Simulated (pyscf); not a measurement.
Exchange of H for F: F–SiH₂–F + fluorine (F–F) -> F–SiH(F)–F + hydrogen fluoride (HF)

Gas phase, singlet surface, charge 0. Bonds broken: Si2–H4, F6–F7. Bonds formed: Si2–F6, H4–F7. Optimised with ωB97X-D3(BJ)/def2-SVP in PySCF.

Transition state (Å):

```xyz
7

F      0.3184    -0.0963     0.9819
Si    -0.9545    -0.5249     0.1181
F     -0.7027    -1.7868    -0.8277
H     -1.8917     0.7337    -0.5525
H     -2.0258    -0.8915     1.0692
F      0.8231     0.7670    -2.0422
F     -0.6678     0.7270    -1.2042
```

One imaginary mode, 526i cm⁻¹; descent along it reached the two sides named.

```json
[
 {"bond": "Si2–H4", "change": "breaks", "reactant side (Å)": "1.477", "saddle": "1.707", "product side": "2.8"},
 {"bond": "F6–F7", "change": "breaks", "reactant side (Å)": "1.381", "saddle": "1.711", "product side": "2.570"},
 {"bond": "Si2–F6", "change": "forms", "reactant side (Å)": "3.5", "saddle": "3.1", "product side": "1.621"},
 {"bond": "H4–F7", "change": "forms", "reactant side (Å)": "3.0", "saddle": "1.387", "product side": "0.929"}
]
```

Electronic energies relative to the separated reactants (kJ/mol):

```tsv
level	barrier	reaction energy	reverse barrier
ωB97X-D3(BJ)/def2-TZVP	96.1	-675.3	771.4
PBE/def2-TZVP	-25.7	-647.7	622.0
r²SCAN/def2-TZVP	-11.3	-679.1	667.8
B3LYP-D3(BJ)/def2-TZVP	32.3	-673.2	705.5
PBE0-D3(BJ)/def2-TZVP	43.7	-678.9	722.6
M06-2X/def2-TZVP	94.2	-709.4	803.6
ωB97M-D3(BJ)/def2-TZVP	82.6	-683.7	766.3
HF/def2-TZVP	274.3	-731.6	1005.8
```

With ωB97M-D3(BJ)/def2-TZVP energies and thermal terms (ideal gas, 1 atm, RRHO with modes under 100 cm⁻¹ raised to 100, one conformer, R ln 2 for chiral ones without a mode under 150 cm⁻¹), in kJ/mol:

| T (K) | ΔH‡ | ΔG‡ | ΔH | ΔG |
|---|---|---|---|---|
| 298 | 76.9 | 117.0 | -677.4 | -673.7 |
| 600 | 79.1 | 156.8 | -675.6 | -670.8 |
| 900 | 81.5 | 195.1 | -675.3 | -668.4 |
| 1200 | 83.6 | 232.6 | -675.7 | -666.1 |

At PBE, r²SCAN this geometry lies under the reactants; that is no barrier but a single point on another level's saddle; these levels' own saddles were not sought. The saddle is not a four-centre ring: F6 is still far from Si2, and F7 has a short contact with Si2 that neither side keeps. This is the saddle that the search found; another between the same sides may lie lower. The closed-shell solution at the saddle is unstable to symmetry breaking: a spin-polarised one lies lower there and was not followed. The saddle and all barriers above belong to the closed-shell surface, and the true path may be lower and partly diradical. The reaction energies don't depend on this.
